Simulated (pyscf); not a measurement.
Single points on ωB97X-D3(BJ)/def2-SVP structures (PySCF, gas phase).

Estimate the classical barrier height and the reaction energy of H₂Sb–S–SbH₂ + H atom (H•) -> SbH₂• + HS–SbH₂ at ωB97X-D3(BJ)/def2-TZVP. The step runs on the doublet surface, breaks S–Sb and forms H–S; take the separated reactants as zero.

ΔE‡ = 11.6 kJ/mol, ΔE = -102.7 kJ/mol. ωB97M-D3(BJ)/def2-TZVP gives 9.8 kJ/mol and -142.7 kJ/mol. Zero-point energy shifts the barrier by +1.9 kJ/mol. It is a substitution at S, with an imaginary mode of 630i cm⁻¹. On the product side the descent ends in a complex, 17.9 kJ/mol under the separated species and 132.2 kJ/mol under the saddle at ωB97X-D3(BJ)/def2-TZVP. This is the saddle that the search found; another between the same sides may lie lower. The angle at the attacked S is 160°. Elements past Kr carry the def2 core potentials, without spin-orbit coupling.
